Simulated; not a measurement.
# C₄H₇Cl, SMILES C=CC(C)Cl: a single point in a Gaussian basis

Program: an electronic-structure code, Python API.

The cells in order, each with its output:

```python
from pathlib import Path
import warnings

import dft

warnings.simplefilter("ignore", dft.DeckWarning)
```

```python
molecule = (
    dft.Crystal.molecule()
    .atom("C", (0.5383, -0.6811, 1.8578))
    .atom("C", (0.0908, -0.7776, 0.5721))
    .atom("C", (-0.6491, 0.2883, -0.233))
    .atom("C", (0.2571, 0.7067, -1.4525))
    .atom("Cl", (-2.2059, -0.3577, -0.7399))
    .atom("H", (0.9951, -1.4324, 2.3593))
    .atom("H", (0.3416, 0.2799, 2.4095))
    .atom("H", (0.3301, -1.7, 0.058))
    .atom("H", (-0.8091, 1.1877, 0.4392))
    .atom("H", (1.1591, 1.1083, -1.1365))
    .atom("H", (0.355, -0.1527, -2.0969))
    .atom("H", (-0.326, 1.4756, -2.003))
)
```

```python
setup = (
    molecule.calculation()
    .basis(gaussian="6-31G*")
    .functional("pbe0")
    .orbitals()
)
outcome = setup.run(threads=1, pin="off", runs_dir="runs")
report = outcome.report
```

    

```python
report["mean_field"]["state"]["spin_squared"]
```

    4.618527782440651e-14

```python
print("reference energy %16.6f eV" % report["reference_energy_ev"])
print("total energy     %16.6f eV" % report["free_energy_ev"])
print("occupied orbitals outside the frozen core (up, down):", report["n_occupied"], " frozen:", report["n_frozen"], " virtual:", report["n_virtual"])

lines = Path(report["orbitals_path"]).read_text().splitlines()
field_of = lambda key: [line.split("=")[1].strip() for line in lines if line.startswith(key)]
orbitals = [(27.211386 * float(e), s, float(n)) for e, s, n in zip(field_of("Ene="), field_of("Spin="), field_of("Occup="))]
homo = max(e for e, _, n in orbitals if n > 0.5)
lumo = min(e for e, _, n in orbitals if n < 0.5)
print(f"HOMO {homo:.3f} eV, LUMO {lumo:.3f} eV, gap {lumo - homo:.3f} eV")
```

    reference energy    -16774.138628 eV
    total energy        -16774.138628 eV
    occupied orbitals outside the frozen core (up, down): [24, 24]  frozen: 0  virtual: [69, 69]
    HOMO -7.383 eV, LUMO 0.070 eV, gap 7.453 eV

Total energies depend on the basis set; only differences at equal settings carry meaning. The geometry is a force-field or estimated start, not a minimum of this method, and the basis set is short of its limit. Levels such as HOMO and LUMO are orbital energies: with these approximate functionals they aren't the ionisation energy and electron affinity, and their gap isn't the fundamental gap. It ran for 3 s on 1 thread of Arm Neoverse V2, on a shared host, peak memory 0.24 GiB.

(Lines on the test bed's own set-up are left out of the output.)
